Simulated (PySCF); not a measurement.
Choosing a molecule for a target property.

All species are isolated and taken at one optimised geometry, non-relativistic unless stated. Electronic properties by PySCF.

Dipoles, sizes and rotational constants follow the conformer. The torsions of the flexible species, by atom-mapped SMILES:
- `[CH3:1][C:2](=[O:3])[OH:4]`: H–O4–C2–C1 180°
- `[CH:1]#[C:2][C:3]#[C:4][CH2:5][C:6]([F:7])=[C:8]([F:9])[F:10]`: C4–C5–C6–F7 -78°
- `[CH:1]#[C:2][CH2:3][P@@:4]([CH3:5])(=[O:6])[OH:7]`: C2–C3–P4–C5 53°, H–O7–P4–C3 -120°
- `[CH3:1][P:2]([CH3:3])[CH2:4][P:5]=[C:6]=[O:7]`: C1–P2–C4–P5 54°, P2–C4–P5–C6 -91°

Question: Wanted: HOMO energy below -9 eV (wB97X-D/def2-SVPD) and dipole moment above 2.2 D (wB97X-D/def2-SVPD), at GFN2-xTB geometries. Which candidate meets both?
A. `CP(C)CP=C=O`
B. `CC(=O)O`
C. `C#CC[P@@](C)(=O)O`
D. `C#CC#CCC(F)=C(F)F`

Answer: C. Computed values:
```csv
species,HOMO energy,dipole moment
CC(=O)O,-10.16 eV,1.90 D
C#CC[P@@](C)(=O)O,-9.56 eV,2.49 D
C#CC#CCC(F)=C(F)F,-9.25 eV,1.61 D
CP(C)CP=C=O,-8.27 eV,1.18 D
```

Question: Wanted: HOMO–LUMO gap between 11 eV and 11.8 eV (wB97X-D/def2-SVPD) and electronic spatial extent ⟨r²⟩ about the centre of nuclear charge below 1000 bohr² (wB97X-D/def2-SVPD), at GFN2-xTB geometries. Which candidate meets both?
A. `C#CC#CCC(F)=C(F)F`
B. `CP(C)CP=C=O`
C. `C#CC[P@@](C)(=O)O`
D. `CC(=O)O`

Answer: C. Computed values:
| species | HOMO–LUMO gap | electronic spatial extent ⟨r²⟩ about the centre of nuclear charge |
| --- | --- | --- |
| CP(C)CP=C=O | 8.10 eV | 1223 bohr² |
| C#CC#CCC(F)=C(F)F | 10.04 eV | 1991 bohr² |
| C#CC[P@@](C)(=O)O | 11.49 eV | 905 bohr² |
| CC(=O)O | 12.13 eV | 252 bohr² |

Question: Wanted: smallest rotational constant below 0.8 GHz (GFN2-xTB) and lowest singlet excitation below 6.3 eV (TDDFT wB97X-D/def2-SVPD), at GFN2-xTB geometries. Which candidate meets both?
A. `CP(C)CP=C=O`
B. `CC(=O)O`
C. `C#CC#CCC(F)=C(F)F`
D. `C#CC[P@@](C)(=O)O`

Answer: C. Computed values:
```
          species  smallest rotational constant  lowest singlet excitation
C#CC#CCC(F)=C(F)F                     0.532 GHz                    4.80 eV
      CP(C)CP=C=O                     0.981 GHz                    2.82 eV
C#CC[P@@](C)(=O)O                     1.494 GHz                    6.63 eV
          CC(=O)O                     5.380 GHz                    5.95 eV
```

Timing: 4 timed runs behind this (TDDFT wB97X-D/def2-SVPD; inputs of 8 to 15 atoms) needed 6.9 s to 2 min of wall time each, on one thread of various Arm Neoverse and Intel Xeon processors (where recorded). Some hosts were shared with other jobs.
